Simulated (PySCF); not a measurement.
## pentane: bond dissociation enthalpies at several levels

Structure: `CCCCC` (C5H12). Optimised structure (Å), atoms numbered from 1:
```
C    -2.5457   -0.2718    0.3010
C    -1.2412    0.4290    0.6452
C    -0.0158   -0.2345    0.0324
C     1.2959    0.4595    0.3724
C     2.5134   -0.2094   -0.2452
H    -3.4120    0.2309    0.7574
H    -2.7109   -0.2955   -0.7884
H    -2.5432   -1.3159    0.6539
H    -1.2864    1.4815    0.3128
H    -1.1197    0.4691    1.7424
H     0.0324   -1.2885    0.3636
H    -0.1334   -0.2747   -1.0664
H     1.2438    1.5124    0.0425
H     1.4104    0.4977    1.4704
H     2.4437   -0.2286   -1.3449
H     3.4446    0.3145    0.0194
H     2.6111   -1.2532    0.0946
```

All levels share the PBE0-D3(BJ)/def2-SVP structures and the GFN2-xTB thermal terms; only the single-point energies (PySCF) change. Values are bond dissociation enthalpies (298 K, kJ/mol).

```csv
level,C2–C3,C1–C2,C2–H,C3–H,C1–H,time
BLYP-D3(BJ)/def2-TZVP,336,347,391,392,409,3.2 min
PBE0-D3(BJ)/def2-TZVP,355,365,391,392,408,–
PBE0-D3(BJ)/6-31+G*,361,371,395,396,412,47 s
PBE0-D3(BJ)/pcseg-1,362,371,392,393,410,51 s
PBE0-D3(BJ)/6-31G,363,374,396,398,414,23 s
M06-2X/def2-TZVP (grid 3),366,374,405,405,419,5.8 min
```

Times are wall times for all single points of a level on 1 thread of Arm Neoverse N1, a shared host; the dash marks the run that also made the structures. BLYP ran on a slower path of this set-up, which computes the density-fitting integrals anew in every SCF cycle while the other levels store them. So the times needn't show the usual order of cost, and those levels read slower than they are.

The widest spread is that of C2–C3: 30 kJ/mol, from 336 to 366.

Caveats: the order of C2–C3 and C1–C2, of C2–H and C3–H is undecided: the gaps lie inside the method's error (some 10 kJ/mol, one structure a species).
